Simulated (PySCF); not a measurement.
# C4H6 (methylenecyclopropane): levels of theory compared

Aim: a comparison of 6 runs (HF/3-21G, B2PLYP/def2-SVP, M06-2X/def2-SVP, M06-L/def2-SVP, PBE0/def2-SVP, wB97M-V/def2-SVP) of C4H6 (methylenecyclopropane). 

Program for the calculation: PySCF 2.14.0.

2 further runs of the same task are left out: 2 set aside as unsound or not needed.

### 1 Starting point

C4H6 has 10 atoms, charge 0, and is taken as a singlet. As SMILES, `C=C1CC1`. The shape is that of a PBE0-D4/def2-TZVP optimisation.

Bond lengths: C1–C2 1.314 Å, C2–C3 1.458 Å, C2–C4 1.458 Å, C3–C4 1.528 Å, C1–H5 1.085 Å, C1–H6 1.085 Å, C3–H7 1.085 Å, C3–H8 1.085 Å, C4–H9 1.085 Å, C4–H10 1.085 Å. Some angles: C1–C2–C3 148.4°, C1–C2–C4 148.4°, C3–C2–C4 63.2°, C2–C3–C4 58.4°, C2–C4–C3 58.4°, C2–C1–H5 121.2°, C2–C1–H6 121.2°, C2–C3–H7 118.7°, C2–C3–H8 118.7°, C4–C3–H7 117.7°.

### 2 A single-point energy at HF/3-21G (run 1)

start.xyz reads:

```xyz
10
C4H6
C     -1.246550     0.749310    -0.827290
C     -0.267200     0.160900    -0.177320
C      0.559730    -1.024530     0.014480
C      0.756050     0.233700     0.858730
H     -1.784520     0.237140    -1.617880
H     -1.546990     1.765000    -0.593050
H      0.122140    -1.892780     0.496620
H      1.316520    -1.257730    -0.727620
H      1.642590     0.831980     0.674530
H      0.448240     0.197000     1.898790
```

calc.py reads:

```python
# C=C1CC1
from pyscf import gto

system = gto.Mole()
system.atom = 'start.xyz'
system.basis = '3-21g'
system.max_memory = 1860
system.verbose = 3
system.spin = 0
system.charge = 0
system.build()

mf = system.RHF()
mf.conv_tol = 1e-10
mf.kernel()
if not mf.converged:
    mf = mf.newton().run(mf.mo_coeff, mf.mo_occ)

etot = mf.e_tot
print('Final energy', etot)
```

The run is started by

```
$ OMP_NUM_THREADS=1 python calc.py
```

Standard output:

```text
converged SCF energy = -154.017590969679
Final energy -154.01759096967947
```

Run time: 0.66 s. Hardware: 1 thread of Arm Neoverse V2, shared host; peak memory 0.12 GiB.

### 3 The energy at B2PLYP/def2-SVP (run 2)

calc.py reads:

```python
from pyscf import gto, dft, mp

molecule = gto.Mole()
molecule.atom = '''
C     -1.246550     0.749310    -0.827290
C     -0.267200     0.160900    -0.177320
C      0.559730    -1.024530     0.014480
C      0.756050     0.233700     0.858730
H     -1.784520     0.237140    -1.617880
H     -1.546990     1.765000    -0.593050
H      0.122140    -1.892780     0.496620
H      1.316520    -1.257730    -0.727620
H      1.642590     0.831980     0.674530
H      0.448240     0.197000     1.898790
'''
molecule.verbose = 3
molecule.basis = 'def2-svp'
molecule.charge = 0
molecule.max_memory = 1860
molecule.build()

calc0 = dft.RKS(molecule)
calc0.xc = '0.53*HF + 0.47*B88, 0.73*LYP'
calc0.conv_tol = 1e-10
calc0.grids.level = 5
calc0.kernel()
if not calc0.converged:
    calc0 = calc0.newton().run(calc0.mo_coeff, calc0.mo_occ)

pt = mp.MP2(calc0, frozen=4).run()
e_final = calc0.e_tot + 0.27 * pt.e_corr
print('PT2 part  %.8f' % (0.27 * pt.e_corr))
print('Final energy', e_final)
```

The run is started by

```
$ OMP_NUM_THREADS=1 python calc.py
```

Standard output:

```text
converged SCF energy = -155.483706737225
E(RMP2) = -156.144095401394  E_corr = -0.66038866416808
E(SCS-RMP2) = -156.13969425792  E_corr = -0.655987520694753
PT2 part  -0.17830494
Final energy -155.66201167655086
```

It took 16 s on 1 thread of Arm Neoverse V2, shared host; peak memory 0.43 GiB.

Runs 3 to 4 aren't shown in full; the table further down has their settings and results.

### 4 The energy at PBE0/def2-SVP (run 5)

calc.py reads:

```python
from pyscf import gto, dft

mol = gto.M(
    atom='''
C       -1.246550       0.749310      -0.827290
C       -0.267200       0.160900      -0.177320
C        0.559730      -1.024530       0.014480
C        0.756050       0.233700       0.858730
H       -1.784520       0.237140      -1.617880
H       -1.546990       1.765000      -0.593050
H        0.122140      -1.892780       0.496620
H        1.316520      -1.257730      -0.727620
H        1.642590       0.831980       0.674530
H        0.448240       0.197000       1.898790
''',
    basis='def2-svp',
    verbose=3,
    max_memory=1860,
)

mf = dft.RKS(mol, xc='pbe0')
mf.grids.level = 5
mf.conv_tol = 1e-10
mf.kernel()
if not mf.converged:
    mf = mf.newton().run(mf.mo_coeff, mf.mo_occ)

etot = mf.e_tot
print('Final energy', etot)
```

The run is started by

```
$ OMP_NUM_THREADS=1 python calc.py
```

Standard output:

```text
converged SCF energy = -155.659157438632
Final energy -155.65915743863167
```

It took 16 s on 1 thread of Arm Neoverse V2, shared host; peak memory 0.43 GiB.

### 5 A single-point energy at wB97M-V/def2-SVP (run 6)

geometry.xyz reads:

```xyz
10

C     -1.246550     0.749310    -0.827290
C     -0.267200     0.160900    -0.177320
C      0.559730    -1.024530     0.014480
C      0.756050     0.233700     0.858730
H     -1.784520     0.237140    -1.617880
H     -1.546990     1.765000    -0.593050
H      0.122140    -1.892780     0.496620
H      1.316520    -1.257730    -0.727620
H      1.642590     0.831980     0.674530
H      0.448240     0.197000     1.898790
```

run.py reads:

```python
from pyscf import gto, dft

mol = gto.M(
    atom='geometry.xyz',
    verbose=3,
    charge=0,
    basis='def2-svp',
    max_memory=1860,
    spin=0,
)

mf = dft.RKS(mol, xc='wb97m-v')
mf.conv_tol = 1e-10
mf.grids.level = 5
mf.nlcgrids.level = 1
mf.kernel()
if not mf.converged:
    mf = mf.newton().run(mf.mo_coeff, mf.mo_occ)

etot = mf.e_tot
print('Final energy', etot)
```

The run is started by

```
$ OMP_NUM_THREADS=1 python run.py
```

Standard output:

```text
converged SCF energy = -155.760976991151
Final energy -155.76097699115127
```

Wall time 83 s (1 thread of Arm Neoverse V2, shared host); peak memory 0.48 GiB.

### 6 All runs side by side

```csv
run,level,frozen core orbitals,integration grid,energy (Eh),dipole moment (D),HOMO energy (eV),LUMO energy (eV),wall time
1,HF/3-21G,–,–,-154.017591,0.32,-9.87,4.74,0.66 s
2,B2PLYP/def2-SVP,4,5,-155.662012,0.37,-8.29,1.82,16 s
3,M06-2X/def2-SVP,–,5,-155.767651,0.35,-8.60,1.23,34 s
4,M06-L/def2-SVP,–,5,-155.831369,0.42,-6.40,-0.50,33 s
5,PBE0/def2-SVP,–,5,-155.659157,0.39,-7.38,0.32,16 s
6,wB97M-V/def2-SVP,–,5,-155.760977,0.37,-9.64,2.47,83 s
```

### 7 Summary of results

| quantity | value |
| --- | --- |
| run 6: total energy | -155.76098 Eh |
| run 6: dipole moment | 0.37 D |
| run 6: HOMO energy | -9.64 eV |
| run 6: LUMO energy | 2.47 eV |
| run 6: HOMO–LUMO gap | 12.10 eV |

The dipole moment (its size) runs from 0.32 D (HF/3-21G) to 0.42 D (M06-L/def2-SVP). The two ends differ in method and basis. The HOMO–LUMO gap runs from 5.90 eV (M06-L/def2-SVP) to 14.60 eV (HF/3-21G). Totals of different functionals can't be ranked against each other. All runs together took 3 min, the longest 83 s.
